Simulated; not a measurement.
Input (RI-MP2/cc-pVQZ):
A basis named .json is the Basis Set Exchange file of that set.

Input:
```yaml
crystal:
  periodic: [false, false, false]
  atoms:
    - {symbol: O, position_ang: [-0.30458721, 0.19762960, 1.31889288]}
    - {symbol: C, position_ang: [-0.03243289, 0.06952811, 0.12404499]}
    - {symbol: C, position_ang: [0.06384060, 1.22182198, -0.72543176]}
    - {symbol: C, position_ang: [0.20799554, -1.29522990, -0.48804874]}
    - {symbol: H, position_ang: [0.10765842, -2.06113252, 0.27710537]}
    - {symbol: H, position_ang: [-0.10669852, 2.19920992, -0.29602167]}
    - {symbol: H, position_ang: [0.30111069, 1.13922735, -1.77801202]}
    - {symbol: H, position_ang: [1.20692602, -1.34813023, -0.92741048]}
    - {symbol: H, position_ang: [-0.50871857, -1.48693247, -1.29019125]}
basis:
  gaussian:
    orbitals: cc-pVQZ
    fitting: {mean_field: def2-universal-jkfit, correlation: cc-pVQZ-RIFIT.json}
magnetization: {spin_polarized: true, initial_magnetization: 1}
correlation: {method: mp2, electrons: outside_noble_gas}
```

Output:

```
Functional definition: HF
integrals: 0.53 GiB planned
392 factors; integrals over basis functions are off by at most 3.9e0 eV
mean field: 1.27 GiB planned
mean field evaluation 1: about -5204.9673 eV, gradient 2.8e1 eV
mean field evaluation 2: about -5207.6036 eV, gradient 1.9e1 eV
mean field evaluation 4: about -5208.8643 eV, gradient 1.8e0 eV
mean field evaluation 8: about -5208.9822 eV, gradient 3.8e-1 eV
mean field -5208.99303576 eV, -191.4269632821 hartree, gradient 4.5e-6 eV, S^2 0.897255; 0 other end points of the search recorded, 0 dependent functions left out
4 core orbitals not correlated
803 factors; their error is unknown
reference -5208.99303576 eV, -191.4269632821 hartree; 12, 11 occupied and 354, 355 virtual orbitals, 803 factors
second order -20.02194246 eV of doubles, -0.00000000 eV of singles
Total energy: -5229.01497822 eV, -192.1627560960 hartree
```

It need not be the lowest isomer of its formula.

The determinant is spin-contaminated: <S^2> is 0.90 against 0.75 for a pure state.
